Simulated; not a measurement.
Here is a job for the program.
Input:
```yaml
crystal:
  periodic: [false, false, false]
  atoms:
    - {symbol: C, position_ang: [0.31713830, 0.54782505, -0.19540831]}
    - {symbol: C, position_ang: [-0.03599745, -0.70869134, 0.06198081]}
    - {symbol: O, position_ang: [0.81236598, 1.62949696, 0.08359265]}
    - {symbol: O, position_ang: [-1.13968581, -1.34581562, 0.02327185]}
    - {symbol: H, position_ang: [0.93171368, -1.30425298, -0.05435090]}
basis:
  gaussian:
    orbitals: 6-311G__.json
hamiltonian:
  xc: blyp
total_charge: -1
magnetization: {spin_polarized: true, initial_magnetization: 2}
```
The basis file holds 6-311G** in the JSON format of the Basis Set Exchange.

Question: What number of basis functions does the program with BLYP/6-311G** give?

Answer: 78

Question: What total energy does BLYP/6-311G** give?

Answer: -227.188335 Ha

Question: Give the <S^2> at the level BLYP/6-311G**.

Answer: 2.004

A gas-phase anion may not be bound at this level; its values then depend on the basis.
